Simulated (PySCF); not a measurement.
**SiH2Cl2 (dichlorosilane (DCS)) at 6 levels**

Aim: a comparison of 6 runs (B2PLYP/STO-3G, B3LYP/STO-3G, M06-2X/STO-3G, SVWN5/STO-3G, BCCD(T)/STO-3G, FCI/STO-3G) of SiH2Cl2 (dichlorosilane (DCS)). Input form: a Python script.

The results are computed with PySCF 2.14.0.

7 further runs of the same task are left out: 7 set aside as unsound or not needed.

## 1. Starting point

SiH2Cl2 has 5 atoms, charge 0, and is taken as a singlet. As SMILES, `Cl[SiH2]Cl`. The Si2–H5 distance was set to 2.213 Å, away from the relaxed value. At this shape a bond of the SMILES string is far longer than usual.

Bond lengths: Cl1–Si2 2.040 Å, Si2–Cl3 2.040 Å, Si2–H4 1.476 Å. Angles: Cl1–Si2–Cl3 110.1°, Cl1–Si2–H4 108.5°, Cl3–Si2–H4 108.5°. A long bond or contact: Si2–H5 2.213 Å.

## 2. The energy at B2PLYP/STO-3G (run 1)

calc.py reads:

```python
from pyscf import gto, dft, mp

mol = gto.M(
    atom='''
Cl    -1.665935    -0.707542     1.388155
Si    -0.493035    -0.385842    -0.250045
Cl    -1.429035     0.882658    -1.545145
H     -0.277835    -1.676342    -0.932345
H      1.396500     0.556600     0.413400
''',
    spin=0,
    verbose=3,
    max_memory=1860,
    charge=0,
    basis='sto-3g',
)

ks = dft.RKS(mol)
ks.xc = '0.53*HF + 0.47*B88, 0.73*LYP'
ks.conv_tol = 1e-10
ks.grids.level = 5
ks.kernel()
if not ks.converged:
    ks = ks.newton().run(ks.mo_coeff, ks.mo_occ)

pt = mp.MP2(ks, frozen=15).run()
energy = ks.e_tot + 0.27 * pt.e_corr
print('PT2 part  %.8f' % (0.27 * pt.e_corr))
print('E = %.10f Eh' % energy)
```

Launch:

```
OMP_NUM_THREADS=1 python calc.py
```

Log:

```text
converged SCF energy = -1197.18588641504
E(RMP2) = -1197.28087834715  E_corr = -0.0949919321113324
E(SCS-RMP2) = -1197.29350518287  E_corr = -0.107618767836943
PT2 part  -0.02564782
E = -1197.2115342367 Eh
```

Wall time 4.2 s (1 thread of Arm Neoverse V1, shared host); peak memory 0.24 GiB.

## 3. The energy at B3LYP/STO-3G (run 2)

input.py reads:

```python
from pyscf import gto, dft

mol = gto.M(
    atom='''
Cl      -1.665935      -0.707542       1.388155
Si      -0.493035      -0.385842      -0.250045
Cl      -1.429035       0.882658      -1.545145
H       -0.277835      -1.676342      -0.932345
H        1.396500       0.556600       0.413400
''',
    charge=0,
    verbose=4,
    spin=0,
    max_memory=1860,
    basis='sto-3g',
)

mf = dft.RKS(mol, xc='b3lyp')
mf.conv_tol = 1e-10
mf.grids.level = 5
mf.kernel()
if not mf.converged:
    mf = mf.newton().run(mf.mo_coeff, mf.mo_occ)

energy = mf.e_tot
print('E(%s) = %.9f' % ('B3LYP', energy))
```

Launch:

```
OMP_NUM_THREADS=1 python input.py
```

Log:

```text
PySCF version 2.14.0

[... 69 lines left out ...]
converged SCF energy = -1197.68323410181
E(B3LYP) = -1197.683234102
```

Run time: 4.2 s. Hardware: 1 thread of Arm Neoverse V1, shared host; peak memory 0.24 GiB.

Runs 3 to 5 aren't shown in full; the table further down has their settings and results.

## 4. A single-point energy at FCI/STO-3G (run 6)

run.py reads:

```python
from pyscf import gto, mcscf
from pyscf import fci

system = gto.M(
    atom='''
Cl  -1.665935  -0.707542   1.388155
Si  -0.493035  -0.385842  -0.250045
Cl  -1.429035   0.882658  -1.545145
H   -0.277835  -1.676342  -0.932345
H    1.396500   0.556600   0.413400
''',
    verbose=4,
    max_memory=1860,
    basis='sto-3g',
)

hf = system.RHF()
hf.conv_tol = 1e-10
hf.kernel()
if not hf.converged:
    hf = hf.newton().run(hf.mo_coeff, hf.mo_occ)

cas = mcscf.CASCI(hf, hf.mo_coeff.shape[-1] - 15, (system.nelec[0] - 15, system.nelec[1] - 15))  # full CI above the frozen core
cas.fcisolver = fci.direct_spin0.FCI(system)  # even spin states alone
cas.kernel()
print('<S^2> = %.4f' % cas.fcisolver.spin_square(cas.ci, cas.ncas, cas.nelecas)[0])
e_tot = cas.e_tot
print('E = %.10f Eh' % e_tot)
```

Launch:

```
OMP_NUM_THREADS=1 python run.py
```

Log:

```text
PySCF version 2.14.0

[... 55 lines left out ...]
converged SCF energy = -1195.88119167984
[... 1 line left out ...]
******** <class 'pyscf.mcscf.casci.CASCI'> ********
CAS (10e+10e, 14o), ncore = 15, nvir = 0
natorb = False
canonicalization = True
sorting_mo_energy = False
******** <class 'pyscf.fci.direct_spin0.FCISolver'> ********
max. cycles = 100
conv_tol = 1e-10
davidson only = False
linear dependence = 1e-14
level shift = 0.001
max iter space = 12
nroots = 1
pspace_size = 400
spin = None
Density matrix diagonal elements [1.99756111 1.99845081 1.97926476 1.97860704 1.98332415 1.9769477
 1.99826381 1.98997671 1.99574471 1.82542457 0.20007335 0.02996526
 0.0193673  0.02702872]
CASCI converged
CASCI E = -1195.98966807135  E(CI) = -63.4380703489289  S^2 = 0.0000000
<S^2> = 0.0000
E = -1195.9896680714 Eh
```

It took 20 s on 1 thread of Arm Neoverse V1, shared host; peak memory 0.34 GiB.

## 5. All runs side by side

```csv
run,level,frozen core orbitals,integration grid,energy (Eh),dipole moment (D) of the reference,HOMO energy (eV),LUMO energy (eV),wall time
1,B2PLYP/STO-3G,15,5,-1197.211534,2.52,-7.20,1.73,4.2 s
2,B3LYP/STO-3G,–,5,-1197.683234,2.28,-6.02,0.12,4.2 s
3,M06-2X/STO-3G,–,5,-1197.730602,2.50,-7.31,1.27,5.7 s
4,SVWN5/STO-3G,–,5,-1193.436107,2.32,-4.86,-0.29,2.6 s
5,BCCD(T)/STO-3G,15,–,-1195.988945,–,–,–,1.1 s
6,FCI/STO-3G,15,–,-1195.989668,2.78,-8.79,4.19,20 s
```

## 6. Results

```
                                           quantity           value
                                run 6: total energy  -1195.98967 Eh
        run 6: dipole moment (Hartree–Fock density)          2.78 D
         run 6: HOMO energy (Hartree–Fock orbitals)        -8.79 eV
         run 6: LUMO energy (Hartree–Fock orbitals)         4.19 eV
       run 6: HOMO–LUMO gap (Hartree–Fock orbitals)        12.98 eV
run 6: correlation energy (15 core orbitals frozen)      -108.5 mEh
```

What this shows: Against full CI in this basis: BCCD(T) +0.7 mEh. Over runs 1, 2, 3, 4 the dipole moment (its size) runs from 2.28 D (B3LYP/STO-3G) to 2.52 D (B2PLYP/STO-3G). A double hybrid's value is that of its SCF part. Over runs 1, 2, 3, 4 the HOMO–LUMO gap runs from 4.57 eV (SVWN5/STO-3G) to 8.94 eV (B2PLYP/STO-3G). Totals of different functionals can't be ranked against each other. In runs 1, 2, 3, 4, 5, 6 the basis is minimal, so the values are rough. All runs together took 38 s, the longest 20 s.
